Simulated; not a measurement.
Molecule: CF3 (charge -1, singlet). It need not be the lowest isomer of its formula. Whether it binds its extra electron was not tested at this geometry. 
Geometry from a B3LYP-D3(BJ)/def2-TZVP optimisation:
```
C
F 1 1.4384
F 1 1.4384 2 99.58
F 1 1.4384 2 99.58 3 101.52
```
Charge -1, spin multiplicity 1.

Parts of the frozen-core correlation energy in STO-3G (hartree). Frozen orbitals: 4; correlated occupied orbitals by spin: 13 and 13; virtual: 3 and 3. No spin-orbit coupling. No relativistic terms.

| term | value |
|---|---|
| reference (HF) | -331.31589 |
| MP2 opposite-spin | -0.06786 |
| MP2 same-spin | -0.00908 |
| CCSD correlation | -0.10048 |
| (T) | -0.00306 |
| FCI minus CCSD(T) | -0.00082 |
| T1 diagnostic | 0.009 |
| largest doubles amplitude | 0.061 |
